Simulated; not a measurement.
The input, for the program:

```yaml
crystal:
  periodic: [false, false, false]
  atoms:
    - {symbol: Ta, position_ang: [0.000000, 0.000000, 0.000000]}
    - {symbol: H, position_ang: [0.000000, 0.000000, 3.797000]}
basis:
  gaussian: {orbitals: def2-TZVP}
total_charge: 1
magnetization: {spin_polarized: false, initial_magnetization: 3}
correlation: {method: fic_mrcisd_q, electrons: outside_noble_gas, active_space: {window: {electrons: 5, orbitals: 5}}}
```

```sh
$ dft run in.yaml --threads 1 --pin off --events-out ev --progress --plain --max-ram 2393MiB
```

The program prints:

```
423 factors; integrals over basis functions are off by at most 4.0e-4 eV
mean field evaluation 1: about -1536.4007 eV, gradient 8.6e0 eV
mean field evaluation 2: about -1536.4034 eV, gradient 8.6e0 eV
mean field evaluation 4: about -1537.7729 eV, gradient 1.4e0 eV
mean field evaluation 8: about -1537.8071 eV, gradient 2.5e-1 eV
mean field evaluation 16: about -1537.8667 eV, gradient 5.5e-1 eV
mean field evaluation 32: about -1537.6535 eV, gradient 3.3e0 eV
mean field evaluation 64: about -1538.0191 eV, gradient 2.9e-5 eV
mean field evaluation 96: about -1538.0274 eV, gradient 2.3e-5 eV
mean field evaluation 128: about -1538.0299 eV, gradient 3.5e-2 eV
mean field evaluation 160: about -1537.8622 eV, gradient 5.5e-1 eV
...
contracted CI cycle   7: correlation -0.73916546 eV, -0.0271638298 hartree, residual 5.23e-3 eV
contracted CI cycle   8: correlation -0.73916702 eV, -0.0271638868 hartree, residual 4.99e-3 eV
contracted CI cycle   9: correlation -0.73916832 eV, -0.0271639348 hartree, residual 5.20e-3 eV
contracted CI cycle  10: correlation -0.73916891 eV, -0.0271639564 hartree, residual 2.67e-3 eV
contracted CI cycle  11: correlation -0.73916923 eV, -0.0271639680 hartree, residual 2.22e-3 eV
contracted CI cycle  12: correlation -0.73916943 eV, -0.0271639757 hartree, residual 2.20e-3 eV
contracted CI cycle  13: correlation -0.73916964 eV, -0.0271639831 hartree, residual 2.34e-3 eV
contracted CI cycle  14: correlation -0.73916984 eV, -0.0271639908 hartree, residual 1.68e-3 eV
contracted CI cycle  15: correlation -0.73916995 eV, -0.0271639945 hartree, residual 1.56e-3 eV
contracted CI cycle  16: correlation -0.73917004 eV, -0.0271639981 hartree, residual 1.09e-3 eV
state -1539.52481554 eV, -56.5764934438 hartree; corrected -1540.27697448 eV, -56.6041347751 hartree
Total energy: -1540.27697448 eV, -56.6041347751 hartree
```

Natural occupations: 1.1420 1.0000 1.0000 1.0000 0.8580.

Ran on 1 thread of Arm Neoverse V2, shared host: 5.5 s wall, 0.18 GiB peak host memory.
